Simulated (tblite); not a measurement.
Compound: C₄H₆N (doublet state).
SMILES with atom numbers: `[C:1]#[C:2][C@H:3]([CH3:4])[NH2:5]` (hydrogens: H6 on C3; H7, H8, H9 on C4; H10, H11 on N5)
Bond orders are those of one Lewis drawing.

Computed with GFN2-xTB (tblite), gas phase: L-BFGS steps from a force-field or distance-geometry start until the largest atomic force falls under 0.01 eV/Å.

Step 16: E = -390.3753 eV
```
atom  x, y, z in Å  |  force x, y, z in eV/Å
C1      0.3524    2.5044   -0.9100    0.005   0.022  -0.012
C2      0.2799    1.3291   -0.7032   -0.079   0.221  -0.059
C3      0.1395   -0.1170   -0.4204    0.075  -0.159   0.062
C4     -1.1620   -0.3963    0.3307   -0.098   0.035   0.017
N5      1.2406   -0.5893    0.3651    0.109  -0.126   0.090
H6      0.1656   -0.6241   -1.3872   -0.031  -0.167  -0.093
H7     -1.4419    0.4726    0.9176   -0.038   0.001   0.157
H8     -1.9793   -0.6228   -0.3436   -0.022   0.061  -0.158
H9     -1.0199   -1.2525    0.9867    0.021   0.038   0.010
H10     2.1285   -0.5886   -0.1186   -0.006   0.122   0.029
H11     1.3020   -0.1129    1.2570    0.064  -0.048  -0.043
```

Step 17: E = -390.3809 eV
```
atom  x, y, z in Å  |  force x, y, z in eV/Å
C1      0.3590    2.5041   -0.9270   -0.005  -0.063   0.011
C2      0.2800    1.3303   -0.7095   -0.075   0.197  -0.090
C3      0.1384   -0.1193   -0.4292    0.040  -0.108   0.145
C4     -1.1599   -0.3953    0.3343   -0.043   0.047  -0.029
N5      1.2364   -0.5910    0.3628    0.069  -0.132   0.028
H6      0.1628   -0.6316   -1.3974   -0.029  -0.094   0.022
H7     -1.4269    0.4703    0.9367   -0.020  -0.066   0.081
H8     -1.9821   -0.6111   -0.3384   -0.030   0.072  -0.106
H9     -1.0104   -1.2595    0.9802   -0.018   0.062  -0.019
H10     2.1296   -0.5561   -0.1055    0.073   0.095  -0.025
H11     1.2786   -0.1382    1.2671    0.037  -0.010  -0.019
```

Step 18: E = -390.3842 eV
```
atom  x, y, z in Å  |  force x, y, z in eV/Å
C1      0.3629    2.5047   -0.9367   -0.010  -0.081   0.019
C2      0.2781    1.3323   -0.7142   -0.067   0.070  -0.081
C3      0.1387   -0.1221   -0.4321    0.011  -0.025   0.125
C4     -1.1595   -0.3941    0.3360    0.001   0.038  -0.050
N5      1.2356   -0.5946    0.3620    0.044  -0.090  -0.007
H6      0.1603   -0.6380   -1.4022   -0.021  -0.032   0.113
H7     -1.4186    0.4681    0.9492   -0.014  -0.094   0.027
H8     -1.9840   -0.6029   -0.3378   -0.014   0.083  -0.054
H9     -1.0051   -1.2624    0.9759   -0.055   0.061  -0.034
H10     2.1312   -0.5354   -0.0986    0.094   0.076  -0.038
H11     1.2658   -0.1530    1.2725    0.031  -0.007  -0.020
```

Question: Estimate the geometry and energy of step 19. (The exact step hangs on the optimiser's Hessian estimate; all steps are aligned on step 18, rigid shifts and turns removed.)

Answer: E = -390.3867 eV, largest force 0.165 eV/Å
```
atom  x, y, z in Å  |  force x, y, z in eV/Å
C1      0.3643    2.5054   -0.9400   -0.010  -0.050   0.014
C2      0.2740    1.3341   -0.7167   -0.050  -0.091  -0.055
C3      0.1399   -0.1247   -0.4308   -0.005   0.046   0.062
C4     -1.1602   -0.3923    0.3359    0.038   0.016  -0.048
N5      1.2372   -0.5990    0.3626   -0.003  -0.048  -0.070
H6      0.1579   -0.6446   -1.4014   -0.008   0.020   0.164
H7     -1.4165    0.4657    0.9562   -0.017  -0.080  -0.002
H8     -1.9834   -0.5968   -0.3419   -0.006   0.086  -0.015
H9     -1.0038   -1.2615    0.9735   -0.083   0.031  -0.036
H10     2.1322   -0.5242   -0.0962    0.116   0.058  -0.055
H11     1.2638   -0.1595    1.2729    0.027   0.011   0.042
```

The energy changes by -0.0026 eV. The first-order estimate −F·Δx gives -0.0036 eV and the mean of the old and new forces, exact on a quadratic surface, -0.0025 eV. The step makes an angle of 59° with the force vector and moves no atom by more than 0.012 Å.

What follows is the cost of the whole relaxation. The run took 0.17 s on Arm Neoverse V2, one thread, no GPU (shared host).
